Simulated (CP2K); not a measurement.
**C2H4F2O2 (SMILES OCC(O)(F)F) at MNDO**

What is the vertical ionisation energy of C2H4F2O2 at MNDO? 

The calculation is run with CP2K 2026.2.

3 further runs of the same task are left out: 1 that didn't finish, 2 set aside as unsound or not needed.

**1. The system as given**

The species is C2H4F2O2 (10 atoms), meant as a singlet with charge 0. As SMILES, `OCC(O)(F)F`. Geometry: relaxed at GFN2-xTB. This is one conformer, not always the lowest.

Bond lengths: O1–C2 1.392 Å, C2–C3 1.533 Å, C3–O4 1.342 Å, C3–F5 1.366 Å, C3–F6 1.370 Å, O1–H7 0.966 Å, C2–H8 1.099 Å, C2–H9 1.091 Å, O4–H10 0.969 Å. Some angles: O1–C2–C3 112.0°, C2–C3–O4 110.9°, C2–C3–F5 111.7°, C2–C3–F6 109.6°, O4–C3–F5 110.5°, O4–C3–F6 110.7°, F5–C3–F6 103.3°, O1–C2–H8 112.3°, O1–C2–H9 107.5°, C3–C2–H8 106.7°.

**2. A single-point energy at MNDO**

molecule.pdb

```
HETATM    1 O    MOL A   1      -0.902  -1.490  -0.347  1.00  0.00           O
HETATM    2 C    MOL A   1      -0.110  -0.792   0.560  1.00  0.00           C
HETATM    3 C    MOL A   1       0.110   0.663   0.129  1.00  0.00           C
HETATM    4 O    MOL A   1       0.513   0.728  -1.149  1.00  0.00           O
HETATM    5 F    MOL A   1      -1.012   1.419   0.315  1.00  0.00           F
HETATM    6 F    MOL A   1       1.029   1.253   0.957  1.00  0.00           F
HETATM    7 H    MOL A   1      -0.530  -1.387  -1.232  1.00  0.00           H
HETATM    8 H    MOL A   1       0.887  -1.241   0.674  1.00  0.00           H
HETATM    9 H    MOL A   1      -0.627  -0.800   1.521  1.00  0.00           H
HETATM   10 H    MOL A   1       0.641   1.647  -1.427  1.00  0.00           H
END
```

molecule.inp

```
&GLOBAL
  PROJECT molecule
  RUN_TYPE ENERGY
  PRINT_LEVEL MEDIUM
&END

&FORCE_EVAL
  METHOD Quickstep
  &DFT
    &QS
      METHOD MNDO
      EPS_DEFAULT 1.0E-10
      &SE
        &COULOMB
          CUTOFF [angstrom] 50
          RC_RANGE [angstrom] 0
        &END
        &EXCHANGE
          CUTOFF [angstrom] 50
          RC_RANGE [angstrom] 0
        &END
      &END
    &END
    &POISSON
      PERIODIC NONE
      POISSON_SOLVER ANALYTIC
    &END
    &SCF
      SCF_GUESS ATOMIC
      EPS_SCF 1.0E-06
      MAX_SCF 100
      ADDED_MOS 8
      &DIAGONALIZATION
        ALGORITHM STANDARD
      &END
      &MIXING
        METHOD DIRECT_P_MIXING
        ALPHA 0.4
      &END
    &END
    &PRINT
      &MOMENTS
        PERIODIC F
        REFERENCE COM
        MAX_MOMENT 1
      &END
      &MO ON
        ENERGIES T
        OCCUPATION_NUMBERS T
        NDIGITS 6
        &EACH
          QS_SCF 0
        &END
        ADD_LAST NUMERIC
      &END
      &HIRSHFELD OFF
      &END
    &END
  &END
  &SUBSYS
    &CELL
      ABC 10 11.1 10.9
      PERIODIC NONE
    &END
    &TOPOLOGY
      COORD_FILE_NAME molecule.pdb
      COORD_FILE_FORMAT PDB
      CONN_FILE_FORMAT OFF
      &CENTER_COORDINATES
      &END
    &END
  &END
&END
```

On the command line:

```
OMP_NUM_THREADS=1 cp2k.psmp -i molecule.inp -o molecule.out
```

The log of the run:

```text
CP2K| version string:                                       CP2K version 2026.2
[...]
 GLOBAL| Method name                                                        CP2K
[...]
 GLOBAL| Run type                                                         ENERGY
[...]
                             - Atoms:                                         10
[...]
                             - Spherical basis functions:                     28
[...]
 Number of electrons:                                                         38
[...]
     1 P_Mix/Diag. 0.40E+00    0.0     0.80188417       -61.9647775093 -6.20E+01
[...]
    15 DIIS/Diag.  0.48E-06    0.0     0.00000096       -70.4513312169 -1.48E-10
  *** SCF run converged in    15 steps ***
  Core-core repulsion energy [eV]:                           3802.52872941879059
  Core Hamiltonian energy [eV]:                             -3199.35216217665629
  Two-electron integral energy [eV]:                        -5040.50956837865670
  Electronic energy [eV]:                                   -5719.60694636598510
  Total energy [eV]:                                        -1917.07821694719428
  Atomic reference energy [eV]:                              1908.39303858086009
  Heat of formation [kcal/mol]:                              -200.28498701396654
[...]
 SE_DIPOLE| Moment [Debye]         -1.29071500       0.15538355       1.17319687
 SE_DIPOLE| Derivative [a.u.]       0.00000000       0.00000000       0.00000000
 ENERGY| Total FORCE_EVAL ( QS ) energy [hartree]            -70.451331216853731
[...]
```

Wall time 0.45 s (1 thread of Arm Neoverse N1, shared host); peak memory 0.13 GiB.

**3. The doublet cation, same level**

molecule.pdb is that of step 2.

job.inp

```
&FORCE_EVAL
  METHOD Quickstep
  &DFT
    CHARGE 1
    MULTIPLICITY 2
    SPIN_POLARIZED T
    &QS
      METHOD MNDO
      EPS_DEFAULT 1.0E-10
      &SE
        &COULOMB
          CUTOFF [angstrom] 50
          RC_RANGE [angstrom] 0
        &END COULOMB
        &EXCHANGE
          CUTOFF [angstrom] 50
          RC_RANGE [angstrom] 0
        &END EXCHANGE
      &END SE
    &END QS
    &POISSON
      PERIODIC NONE
      POISSON_SOLVER ANALYTIC
    &END POISSON
    &SCF
      SCF_GUESS ATOMIC
      EPS_SCF 1.0E-06
      MAX_SCF 80
      ADDED_MOS 4
      &DIAGONALIZATION
        ALGORITHM STANDARD
      &END DIAGONALIZATION
      &MIXING
        METHOD DIRECT_P_MIXING
        ALPHA 0.4
      &END MIXING
    &END SCF
    &PRINT
      &MOMENTS
        PERIODIC F
        REFERENCE COM
        MAX_MOMENT 1
      &END MOMENTS
      &MO ON
        ENERGIES T
        OCCUPATION_NUMBERS T
        NDIGITS 6
        &EACH
          QS_SCF 0
        &END EACH
        ADD_LAST NUMERIC
      &END MO
      &HIRSHFELD OFF
      &END HIRSHFELD
    &END PRINT
  &END DFT
  &SUBSYS
    &CELL
      ABC 10 11.1 10.9
      PERIODIC NONE
    &END CELL
    &TOPOLOGY
      COORD_FILE_NAME molecule.pdb
      COORD_FILE_FORMAT PDB
      CONN_FILE_FORMAT OFF
      &CENTER_COORDINATES
      &END CENTER_COORDINATES
    &END TOPOLOGY
  &END SUBSYS
&END FORCE_EVAL

&GLOBAL
  PROJECT job
  RUN_TYPE ENERGY
  PRINT_LEVEL MEDIUM
&END GLOBAL
```

On the command line:

```
OMP_NUM_THREADS=1 cp2k.psmp job.inp > job.out
```

The log of the run:

```text
CP2K| version string:                                       CP2K version 2026.2
[...]
 GLOBAL| Method name                                                        CP2K
[...]
 GLOBAL| Run type                                                         ENERGY
[...]
                             - Atoms:                                         10
[...]
                             - Spherical basis functions:                     28
[...]
 Number of electrons:                                                         19
[...]
     1 P_Mix/Diag. 0.40E+00    0.0     0.38445894       -61.3324056719 -6.13E+01
[...]
    23 DIIS/Diag.  0.51E-06    0.0     0.00000050       -70.0302218360 -8.88E-12
  *** SCF run converged in    23 steps ***
  Core-core repulsion energy [eV]:                           3802.52872941879059
  Core Hamiltonian energy [eV]:                             -3144.41739255635230
  Two-electron integral energy [eV]:                        -5127.46116960302152
  Electronic energy [eV]:                                   -5708.14797735786306
  Total energy [eV]:                                        -1905.61924793907247
  Atomic reference energy [eV]:                              1908.39303858086009
  Heat of formation [kcal/mol]:                                63.96513683856332
[...]
 SE_DIPOLE| Moment [Debye]          0.49412241       6.49913779       2.10839033
 SE_DIPOLE| Derivative [a.u.]       0.00000000       0.00000000       0.00000000
 ENERGY| Total FORCE_EVAL ( QS ) energy [hartree]            -70.030221835995803
[...]
```

It took 0.53 s on 1 thread of Arm Neoverse N1, shared host; peak memory 0.13 GiB.

**4. Outcome**

Level: MNDO.

| quantity | value |
| --- | --- |
| singlet C2H4F2O2: total energy | -70.45133 Eh |
| singlet C2H4F2O2: dipole moment | 1.75 D |
| singlet C2H4F2O2: HOMO energy | -12.08 eV |
| singlet C2H4F2O2: LUMO energy | 2.22 eV |
| singlet C2H4F2O2: HOMO–LUMO gap | 14.29 eV |
| singlet C2H4F2O2: heat of formation | -200.3 kcal/mol |
| doublet cation: total energy | -70.03022 Eh |
| doublet cation: HOMO energy (highest over α and β) | -19.08 eV |
| doublet cation: LUMO energy (lowest over α and β) | -10.79 eV |
| doublet cation: heat of formation | 64.0 kcal/mol |
| vertical ionisation energy (to the doublet cation) | 11.459 eV |

**Reading.** The vertical ionisation energy comes to 11.46 eV (264 kcal/mol).
